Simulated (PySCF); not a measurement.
**BH3S (SMILES BS): CCSDTQ/STO-6G**

Aim: the energy change on altering one bond length of BH3S at CCSDTQ/STO-6G, from 2 runs. Input form: a Python script.

The calculation is run with PySCF 2.14.0.

11 further runs of the same task are left out: 11 set aside as unsound or not needed.

## 1. The molecule

The species is BH3S (5 atoms), meant as a singlet with charge 0. As SMILES, `BS`. The coordinates come from a PBE0-D4/def2-TZVP relaxation.

Bond lengths: B1–S2 1.765 Å, B1–H3 1.192 Å, B1–H4 1.190 Å, S2–H5 1.344 Å. Angles: B1–S2–H5 99.2°, S2–B1–H3 115.8°, S2–B1–H4 121.4°, H3–B1–H4 122.7°.

## 2. A single-point energy at CCSDTQ/STO-6G

input.py reads:

```python
# BS
from pyscf import gto, scf, cc

mol = gto.M(
    atom=[
    ('B', (-0.392100, -0.421000, 0.088100)),
    ('S', (0.161700, 1.236900, -0.154300)),
    ('H', (-1.562900, -0.556400, 0.264200)),
    ('H', (0.367100, -1.337600, 0.074200)),
    ('H', (1.476100, 1.004400, -0.313600)),
],
    verbose=3,
    basis='sto-6g',
    spin=0,
    max_memory=1860,
)

hf = scf.RHF(mol)
hf.conv_tol = 1e-10
hf.kernel()
if not hf.converged:
    hf = hf.newton().run(hf.mo_coeff, hf.mo_occ)

mycc = cc.CCSDTQ(hf, frozen=6)
mycc.kernel()
energy = mycc.e_tot
print('E(%s) = %.9f' % ('CCSDTQ', energy))
```

Command:

```console
$ OMP_NUM_THREADS=1 python input.py
```

The log of the run:

```text
converged SCF energy = -422.551082060016
_make_eris_incore_RCCSDTQ

WARN: A large `blksize` is being used, which may cause large memory consumption
      for storing contraction intermediates. If memory is sufficient, consider using
      `pyscf.cc.rccsdtq_highm.RCCSDTQ` instead.

RCCSDTQ converged
E(RCCSDTQ) = -422.6476205830961   E_corr = -0.09653852307983381
E_corr(same-spin) = -0.00840603569889777
E_corr(oppo-spin) = -0.088132487380936
E(CCSDTQ) = -422.647620583
```

Run time: 8.1 s. Hardware: 1 thread of Arm Neoverse V2, shared host; peak memory 0.12 GiB.

## 3. The distorted shape at the same level

calc.py reads:

```python
from pyscf import gto, scf, cc

mol = gto.Mole()
mol.atom = [
    ('B', (1.715318, -0.177283, -0.228877)),
    ('S', (2.269118, 1.480617, -0.471277)),
    ('H', (-1.562900, -0.556400, 0.264200)),
    ('H', (2.474518, -1.093883, -0.242777)),
    ('H', (3.583518, 1.248117, -0.630577)),
]
mol.spin = 0
mol.verbose = 4
mol.basis = 'sto-6g'
mol.max_memory = 1860
mol.build()

mf = scf.RHF(mol)
mf.conv_tol = 1e-10
mf.kernel()
if not mf.converged:
    mf = mf.newton().run(mf.mo_coeff, mf.mo_occ)

mycc = cc.CCSDTQ(mf, frozen=6)
mycc.kernel()
e_final = mycc.e_tot
print(f'total energy: {e_final:.8f} hartree')
```

Command:

```console
$ OMP_NUM_THREADS=1 python calc.py
```

The log of the run:

```text
PySCF version 2.14.0

[... 61 lines left out ...]
converged SCF energy = -422.141216359908
[... 16 lines left out ...]
WARN: A large `blksize` is being used, which may cause large memory consumption
[... 10 lines left out ...]
Init t2, MP2 energy = -422.358150611093  E_corr(MP2) -0.216934251184
[... 20 lines left out ...]
RCCSDTQ converged
[... 3 lines left out ...]
total energy: -422.44003335 hartree
```

Run time: 11 s. Hardware: 1 thread of Arm Neoverse V2, shared host; peak memory 0.12 GiB.

## 4. Summary of results

At CCSDTQ/STO-6G, 6 core orbitals frozen:

| quantity | value |
| --- | --- |
| first shape: total energy | -422.64762 Eh |
| first shape: dipole moment (Hartree–Fock density) | 0.88 D |
| first shape: HOMO energy (Hartree–Fock orbitals) | -8.45 eV |
| first shape: LUMO energy (Hartree–Fock orbitals) | 7.06 eV |
| first shape: HOMO–LUMO gap (Hartree–Fock orbitals) | 15.51 eV |
| first shape: correlation energy (6 core orbitals frozen) | -96.5 mEh |
| first shape: T1 diagnostic | 0.023 |
| distorted shape: total energy | -422.44003 Eh |
| distorted shape: dipole moment (Hartree–Fock density) | 3.39 D |
| distorted shape: HOMO energy (Hartree–Fock orbitals) | -3.60 eV |
| distorted shape: LUMO energy (Hartree–Fock orbitals) | 2.11 eV |
| distorted shape: HOMO–LUMO gap (Hartree–Fock orbitals) | 5.71 eV |
| distorted shape: correlation energy (6 core orbitals frozen) | -298.8 mEh |
| distorted shape: T1 diagnostic | 0.047 |
| energy change with the B1–H3 bond stretched from 1.192 to 3.337 Å | 5.649 eV |

In words: With the B1–H3 bond stretched from 1.192 to 3.337 Å the energy rises by 5.65 eV (130 kcal/mol). The first shape isn't relaxed at this level, so the change isn't measured from a minimum. The minimal basis adds a large error of its own. Mulliken charges (distorted shape) of the mean-field density run from -0.17 on H3 to +0.13 on B1; they depend strongly on the basis.
